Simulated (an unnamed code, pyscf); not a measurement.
H₃C–O–AlH₂ → H₃C–AlH–OH, a concerted two-bond exchange on the singlet surface: C–O, Al–H broken, Al–C, H–O formed. Structures and frequencies: ωB97X-D3(BJ)/def2-SVP in PySCF. Wave-function energies: unnamed code, frozen core, RHF references. In kcal/mol, from the reactant's lowest minimum found.

| level | barrier | reaction energy |
|---|---|---|
| PBE/def2-TZVP | 93.99 | -23.97 |
| B3LYP-D3(BJ)/def2-TZVP | 105.65 | -22.79 |
| CCSD(T)/cc-pV(D+d)Z | 111.65 | -20.72 |
| CCSDT(Q)/cc-pV(D+d)Z | … | … |
| CCSD(T)/cc-pV(T+d)Z | 108.31 | -24.85 |
| CCSD(T)/cc-pV(Q+d)Z | … | -25.48 |

Question: What belongs in the gaps?

Answer: 
- CCSDT(Q)/cc-pV(D+d)Z, barrier: 109.99
- CCSDT(Q)/cc-pV(D+d)Z, reaction energy: -20.82
- CCSD(T)/cc-pV(Q+d)Z, barrier: 108.62

In cc-pV(D+d)Z, going from CCSD(T) to CCSDT(Q) shifts the barrier by -1.66 and the reaction energy by -0.10 kcal/mol. With HF in the quadruple-zeta basis and the correlation energy extrapolated as X⁻³ from X = 3, 4, CCSD(T) gives 108.33 and -25.91; adding the double-zeta shift gives ΔE‡ = 106.67 and ΔE = -26.01 kcal/mol, without core correlation, relativity or geometry relaxation at these levels. From the product side, CH₃• + [HO–AlH]• lies, by one bond made or cut, 47.41 kcal/mol under this saddle at ωB97M-D3(BJ). The same reactants have a lower exit, to H₃C–O–Al [singlet] + H₂ (barrier +81.15 kcal/mol at ωB97M-D3(BJ), against +111.09 kcal/mol here). One saddle was located; it need not be the lowest between these sides. One closed-shell reference is unstable to symmetry breaking; treat the single-reference values with care. The largest closed-shell T1 diagnostic is 0.032, which may signal static correlation.
